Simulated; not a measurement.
# Nudged elastic band run: BClH4O

Input:

```yaml
crystal:
  periodic: [false, false, false]
  atoms:
    - { symbol: B, position_ang: [-0.006526, -0.616967, 0.087679] }
    - { symbol: O, position_ang: [-0.008677, -0.791291, 1.405287] }
    - { symbol: H, position_ang: [-0.834876, -0.578911, 1.837591] }
    - { symbol: H, position_ang: [0.978623, -0.847388, -0.539429] }
    - { symbol: Cl, position_ang: [-1.457398, -0.04563, -0.753763] }
    - { symbol: H, position_ang: [-0.483416, 2.51513, 0.751795] }
    - { symbol: H, position_ang: [-0.015632, 2.626356, 1.331439] }
basis:
  gaussian: { orbitals: def2-SVP }
hamiltonian:
  xc: { name: BHLYP }
  dispersion: d4
neb:
  order_check: false
  images: 9
  f_tol: 0.05
  max_iterations: 60
  final_atoms:
    - { symbol: B, position_ang: [0.03009603, 0.3757551, -0.04741056] }
    - { symbol: O, position_ang: [-0.10837008, 0.33231782, 1.59879743] }
    - { symbol: H, position_ang: [-0.50420415, -0.50887625, 1.84612493] }
    - { symbol: H, position_ang: [0.75404979, -0.55133402, -0.28091757] }
    - { symbol: Cl, position_ang: [-1.70642568, 0.11420487, -0.61546169] }
    - { symbol: H, position_ang: [0.43735349, 1.48526499, -0.25167643] }
    - { symbol: H, position_ang: [-0.7304014, 1.01396649, 1.87114289] }
  initial_path:
    images:
      - { positions_ang: [[-0.006526, -0.616967, 0.087679], [-0.008677, -0.791291, 1.405287], [-0.834876, -0.578911, 1.837591], [0.978623, -0.847388, -0.539429], [-1.457398, -0.04563, -0.753763], [-0.483416, 2.51513, 0.751795], [-0.015632, 2.626356, 1.331439]] }
      - { positions_ang: [[-0.01052425, -0.50158998, 0.07260796], [-0.00998058, -0.62719529, 1.47841434], [-0.855828, -0.49825377, 1.89453504], [0.98244175, -0.70475923, -0.54875024], [-1.49381612, -0.02972443, -0.78519958], [-0.40943441, 2.28980584, 0.68679343], [-0.03076038, 2.33301585, 1.32219804]] }
      - { positions_ang: [[-0.01452249, -0.38621297, 0.05753693], [-0.01128417, -0.46309958, 1.55154168], [-0.87678, -0.41759653, 1.95147909], [0.98626049, -0.56213046, -0.55807149], [-1.53023425, -0.01381886, -0.81663615], [-0.33545282, 2.06448169, 0.62179187], [-0.04588876, 2.03967571, 1.31295708]] }
      - { positions_ang: [[-0.01852074, -0.27083595, 0.04246589], [-0.01258775, -0.29900387, 1.62466902], [-0.897732, -0.3369393, 2.00842313], [0.99007924, -0.41950169, -0.56739273], [-1.56665237, 0.00208671, -0.84807273], [-0.26147124, 1.83915753, 0.5567903], [-0.06101714, 1.74633556, 1.30371612]] }
      - { positions_ang: [[-0.02251898, -0.15545893, 0.02739485], [-0.01389134, -0.13490816, 1.69779636], [-0.918684, -0.25628206, 2.06536717], [0.99389798, -0.27687293, -0.57671397], [-1.60307049, 0.01799228, -0.8795093], [-0.18748965, 1.61383337, 0.49178873], [-0.07614552, 1.45299542, 1.29447516]] }
      - { positions_ang: [[-0.02651723, -0.04008191, 0.01232382], [-0.01519492, 0.02918755, 1.7709237], [-0.939636, -0.17562483, 2.12231122], [0.99771673, -0.13424416, -0.58603522], [-1.63948862, 0.03389786, -0.91094588], [-0.11350806, 1.38850922, 0.42678716], [-0.0912739, 1.15965527, 1.2852342]] }
      - { positions_ang: [[-0.01519458, 0.04308549, 0.00037694], [-0.03382995, 0.08981361, 1.73649845], [-0.85254963, -0.24227511, 2.06707396], [0.94898334, -0.21766213, -0.52501169], [-1.65287603, 0.04995926, -0.85184904], [-0.00333575, 1.40786037, 0.29109445], [-0.2190994, 1.13051752, 1.40241593]] }
      - { positions_ang: [[-0.00387192, 0.12625289, -0.01156994], [-0.05246498, 0.15043966, 1.70207319], [-0.76546326, -0.3089254, 2.0118367], [0.90024995, -0.3010801, -0.46398816], [-1.66626344, 0.06602066, -0.7927522], [0.10683656, 1.42721153, 0.15540173], [-0.3469249, 1.10137976, 1.51959767]] }
      - { positions_ang: [[0.00745073, 0.20942029, -0.02351681], [-0.07110001, 0.21106571, 1.66764794], [-0.67837689, -0.37557568, 1.95659944], [0.85151656, -0.38449808, -0.40296463], [-1.67965085, 0.08208206, -0.73365537], [0.21700887, 1.44656268, 0.01970901], [-0.4747504, 1.072242, 1.63677941]] }
      - { positions_ang: [[0.01877338, 0.29258769, -0.03546369], [-0.08973504, 0.27169177, 1.63322269], [-0.59129052, -0.44222596, 1.90136219], [0.80278317, -0.46791605, -0.3419411], [-1.69303826, 0.09814347, -0.67455853], [0.32718118, 1.46591384, -0.11598371], [-0.6025759, 1.04310425, 1.75396115]] }
      - { positions_ang: [[0.03009603, 0.3757551, -0.04741056], [-0.10837008, 0.33231782, 1.59879743], [-0.50420415, -0.50887625, 1.84612493], [0.75404979, -0.55133402, -0.28091757], [-1.70642568, 0.11420487, -0.61546169], [0.43735349, 1.48526499, -0.25167643], [-0.7304014, 1.01396649, 1.87114289]] }
```

Launched with:

```bash
$ dft run input.yaml --threads 1 --pin off --max-ram 2048MiB --backend cpu --events-out ev --progress --plain --runs-dir out
```

Output, in part (warnings, iteration lines, the closing report on the highest movable image, with atoms numbered from 0):

```
NEB end point (image 0): max|allowed force component| = 7.081e-3 eV/Å (the criterion of neb.relax_end_points is 1.000e-2)
NEB end point (image 10): max|allowed force component| = 2.261e-2 eV/Å (the criterion of neb.relax_end_points is 1.000e-2)
NEB iter   1: max|band force component| = 4.930e0 eV/Å  barrier→ = 3.7234 eV  barrier← = 2.9530 eV  Δτ_max = 0.2000 Å  (273 SCF iters)
NEB iter   2: max|band force component| = 3.414e0 eV/Å  barrier→ = 2.3467 eV  barrier← = 1.5763 eV  Δτ_max = 0.2000 Å  (255 SCF iters)
NEB iter   3: max|band force component| = 7.695e0 eV/Å  barrier→ = 2.1705 eV  barrier← = 1.4001 eV  Δτ_max = 0.1011 Å  (275 SCF iters)
NEB iter   4: max|band force component| = 1.988e0 eV/Å  barrier→ = 1.8302 eV  barrier← = 1.0598 eV  Δτ_max = 0.2000 Å  (261 SCF iters)
NEB iter   5: max|band force component| = 1.329e0 eV/Å  barrier→ = 2.0838 eV  barrier← = 1.3134 eV  Δτ_max = 0.0849 Å  (263 SCF iters)
NEB iter   6: max|band force component| = 9.128e-1 eV/Å  barrier→ = 2.0372 eV  barrier← = 1.2669 eV  Δτ_max = 0.1897 Å  (261 SCF iters)
NEB iter   7: max|band force component| = 1.877e0 eV/Å  barrier→ = 2.1007 eV  barrier← = 1.3303 eV  Δτ_max = 0.1023 Å  (249 SCF iters)
NEB iter   8: max|band force component| = 4.002e-1 eV/Å  barrier→ = 2.0665 eV  barrier← = 1.2962 eV  CI = image 6  Δτ_max = 0.0419 Å  (255 SCF iters)
NEB iter   9: max|band force component| = 1.945e-1 eV/Å  barrier→ = 2.0771 eV  barrier← = 1.3068 eV  CI = image 6  Δτ_max = 0.0188 Å  (248 SCF iters)
NEB iter  10: max|band force component| = 7.832e-2 eV/Å  barrier→ = 2.0753 eV  barrier← = 1.3049 eV  CI = image 6  Δτ_max = 0.0159 Å  (227 SCF iters)
NEB iter  11: max|band force component| = 6.091e-2 eV/Å  barrier→ = 2.0740 eV  barrier← = 1.3036 eV  CI = image 6  Δτ_max = 0.0161 Å  (213 SCF iters)
NEB iter  12: max|band force component| = 5.469e-2 eV/Å  barrier→ = 2.0736 eV  barrier← = 1.3032 eV  CI = image 6  Δτ_max = 0.0308 Å  (229 SCF iters)
NEB iter  13: max|band force component| = 7.866e-2 eV/Å  barrier→ = 2.0735 eV  barrier← = 1.3031 eV  CI = image 6  Δτ_max = 0.0154 Å  (208 SCF iters)
NEB iter  14: max|band force component| = 5.137e-2 eV/Å  barrier→ = 2.0735 eV  barrier← = 1.3031 eV  CI = image 6  Δτ_max = 0.0044 Å  (196 SCF iters)
NEB iter  15: max|band force component| = 3.502e-3 eV/Å  barrier→ = 2.0735 eV  barrier← = 1.3031 eV  CI = image 6  Δτ_max = 0.0000 Å  (397 SCF iters)
Total energy: -15303.41512007 eV, -562.3901326352 hartree
Atom 0 at    -0.066008     0.207525     0.129286 Å, force    -0.002401    -0.000338     0.001275 eV/Å
Atom 1 at    -0.092263    -0.065074     1.639025 Å, force    -0.001878     0.000639    -0.001679 eV/Å
Atom 2 at    -0.988668    -0.251111     1.924104 Å, force     0.001111    -0.000473     0.000517 eV/Å
Atom 3 at     0.925509    -0.172814    -0.410044 Å, force     0.000664     0.000484     0.000291 eV/Å
Atom 4 at    -1.648403    -0.114225    -0.666579 Å, force     0.000817    -0.000137     0.000054 eV/Å
Atom 5 at     0.059915     1.547749     0.291720 Å, force     0.000228    -0.000024     0.000258 eV/Å
Atom 6 at    -0.017984     1.109248     1.213086 Å, force     0.001460    -0.000151    -0.000715 eV/Å
Dipole moment:    -0.078393     0.214836     0.413333 e Å
```

The run converged. A vibrational analysis at the climbing image gives one clearly imaginary mode, 1621i cm⁻¹: a first-order saddle point. The orbitals stay closed-shell, which can raise the energy where a bond breaks towards radicals; this wasn't checked here.

Final band (atoms are numbered from 1 in the order of the input):

| image | path coordinate (Å) | energy (eV) | H6–H7 (Å) | B1–H6 (Å) | O2–H7 (Å) |
| --- | --- | --- | --- | --- | --- |
| 0 | 0.00 | 0.00 | 0.75 | 3.24 | 3.42 |
| 1 | 0.47 | 0.00 | 0.75 | 3.11 | 3.23 |
| 2 | 0.93 | 0.01 | 0.75 | 2.92 | 2.88 |
| 3 | 1.40 | 0.07 | 0.75 | 2.54 | 2.51 |
| 4 | 1.87 | 0.32 | 0.75 | 2.14 | 2.14 |
| 5 | 2.34 | 1.05 | 0.78 | 1.69 | 1.73 |
| 6 | 2.80 | 2.07 | 1.02 | 1.36 | 1.25 |
| 7 | 3.30 | 1.19 | 1.58 | 1.23 | 0.97 |
| 8 | 3.79 | 0.81 | 2.17 | 1.20 | 0.96 |
| 9 | 4.28 | 0.78 | 2.33 | 1.20 | 0.96 |
| 10 | 4.78 | 0.77 | 2.47 | 1.20 | 0.96 |

The run took 2.2 min on 1 thread of Intel(R) Xeon(R) 6975P-C (Granite Rapids), with other jobs on the host, peak memory 0.14 GiB.
